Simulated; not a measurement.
## A barrier at the coupled-cluster level

Start structure (CH$_{6}$B, doublet), relaxed at PBE0-D4/def2-TZVP:

```csv
atom,x (Å),y (Å),z (Å)
H1,0.4445,1.1194,-0.4075
B2,0.8906,0.0457,0.1033
C3,-0.8007,-0.0896,-0.0726
H4,1.2646,0.1860,1.2304
H5,1.5250,-0.6101,-0.6695
H6,-1.3904,0.5733,0.5534
H7,-1.1625,-0.1206,-1.0959
H8,-0.7713,-1.1042,0.3585
```

The step: CH₆B ([BH3][CH3]) → BH₂ + CH₄; bonds formed: H1–C3; bonds broken: H1–B2, B2–C3. Program: an electronic-structure code. Basis: def2-TZVPP and def2-QZVPP. Cores are frozen in the correlated methods; orbitals are unrestricted. Extrapolation: Hartree–Fock as exp(−7.88 √X), correlation as X^−2.97. Energies below are by CCSD(T) at an estimated basis limit (MP2 extrapolated from triple and quadruple zeta, plus CCSD(T) − MP2 in triple zeta).

**Question.** What are the electronic barrier and the energy of the step, from the start structure to the end structure? (An estimate is asked for; the value comes from the calculation.)

**Answer.** By the calculation: Barrier 8.94 kcal/mol; step energy 6.13 kcal/mol (uphill); reverse barrier, their difference, 2.81 kcal/mol. Barrier and step energy count from the start structure, the reverse barrier from the end structure.

The saddle point: One imaginary mode of 260i cm⁻¹.
```json
{"pair": "H1–C3", "start (Å)": "1.77", "saddle (Å)": "1.15", "end (Å)": "1.11"}
{"pair": "H1–B2", "start (Å)": "1.27", "saddle (Å)": "1.49", "end (Å)": "1.85"}
{"pair": "B2–C3", "start (Å)": "1.71", "saddle (Å)": "2.09", "end (Å)": "2.53"}
```

Zero-point energy (harmonic, PBE0-D4): ZPE is 39.24 kcal/mol at the start and 39.79 kcal/mol at the saddle, so the barrier goes from 8.94 to 9.49 kcal/mol.

T1 diagnostic: at most 0.014. ⟨S²⟩ of the unrestricted Hartree–Fock references: 0.75 to 0.76 (a pure state has 0.75). The end structure is not quite a true minimum (one mode of 38i cm⁻¹).

Labels in which every atom is bracketed show which atoms are joined, not bond orders.

For scale, one of the runs: CCSD(T)/def2-TZVPP, 146 basis functions (an equivalent command: `dft run in.yaml --threads 2`). The run took 31 s on 2 CPU threads (shared host), with 2.1 GiB of host memory at its peak.
